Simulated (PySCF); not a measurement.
Identify the unknown among the candidates.

All candidates are C4H9P.

- 13C NMR: chemical shifts (computed TMS as zero) by class: 25.2 (2 C), 23.8 (2 C) ppm [GIAO PBE0/pcSseg-1]
- Polarisability: 73.1 au [wB97X-D/def2-SVPD]
- 1H NMR: chemical shifts (computed TMS as zero) by class: 1.40 (6 H), 1.15 (2 H), -0.40 (1 H) ppm [GIAO PBE0/pcSseg-1]
- NMR, other nuclei: isotropic shieldings of nuclei other than C and H, by class: 584 (1 P) ppm [GIAO PBE0/pcSseg-1]
- Rotational structure: rotational constants A, B, C: 4.993, 3.505, 2.316 GHz [GFN2-xTB]
- Dipole: 1.50 D [wB97X-D/def2-SVPD]

Electronic properties: PySCF, gas phase, density fitting. Levels stand in brackets. Isolated species at its GFN2-xTB geometry, gas phase. NMR classes are plain means over equivalent atoms (diastereotopic ones count apart unless rotation or inversion swaps them), as if these changed places fast.

Question: Which candidate is it?
A. `CC1CPC1`
B. `C[C@@H]1P[C@H]1C`
C. `CP1CCC1`
D. `C=CPCC`

Answer: B. It is `C[C@@H]1P[C@H]1C`. Numbering: `[CH3:1][C@@H:2]1[PH:3][C@H:4]1[CH3:5]`. 4 carbons fall into 2 classes; from least to most shielded: ring sp3 carbon bound to phosphorus [C2/C4] (25.2 ppm, 2 C), methyl carbon [C1/C5] (23.8 ppm, 2 C, up to 4.0 ppm apart in this geometry). Hydrogen classes from least to most shielded: 6 H on 2 methyl carbons, C1/C5 (1.40 ppm, a mean of values up to 1.9 ppm apart in this geometry), 2 H on 2 like atoms (sp3 carbon bound to phosphorus), C2/C4 (1.15 ppm, a mean of values up to 0.5 ppm apart in this geometry), 1 H on a phosphine phosphorus, P3 (-0.40 ppm). The other shieldings belong to: 584 ppm, phosphine phosphorus [P3]. By its constants the optimised geometry is an asymmetric top.

The others, at the same levels:
- `CC1CPC1` fails: it has 3 carbon classes against 2; its computed 13C shifts are 42.4 (1 C), 28.2 (1 C), 25.9 (2 C) ppm, 1H shifts are 4.05 (1 H), 3.10 (1 H), 1.94 (2 H), 1.57 (2 H), 1.11 (3 H) ppm and rotational constant A is 8.923 GHz (against 4.993 GHz).
- `C=CPCC` fails: it has 4 carbon classes against 2; its computed 13C shifts are 146.5 (1 C), 128.2 (1 C), 23.7 (1 C), 14.2 (1 C) ppm, 1H shifts are 6.38 (1 H), 5.96 (1 H), 5.81 (1 H), 3.71 (1 H), 1.78 (2 H), 1.24 (3 H) ppm and rotational constant A is 10.722 GHz (against 4.993 GHz).
- `CP1CCC1` fails: it has 3 carbon classes against 2; its computed 13C shifts are 25.4 (1 C), 21.8 (2 C), 16.7 (1 C) ppm, 1H shifts are 2.98 (2 H), 1.77 (4 H), 1.53 (3 H) ppm and rotational constant A is 6.072 GHz (against 4.993 GHz).

Each candidate is one conformer, not necessarily the lowest. The conformers computed, where there is a choice (atom-mapped SMILES and torsion angles):
- `[CH2:1]=[CH:2][PH:3][CH2:4][CH3:5]`: C1–C2–P3–C4 120°, C2–P3–C4–C5 -168°

Cost: 8 timed runs behind this (inputs of 14 atoms) needed 11 to 50 s of wall time each (median 15 s), on one thread of various Arm Neoverse and Intel Xeon processors (where recorded). For example: TDDFT PBE0/def2-SVPD, 15 s; PBE0/pcSseg-1 NMR shielding (4 runs), 11 to 50 s each; TDDFT wB97X-D/def2-SVPD, 22 s. Each time covers all that its run computed. Some hosts were shared with other jobs.
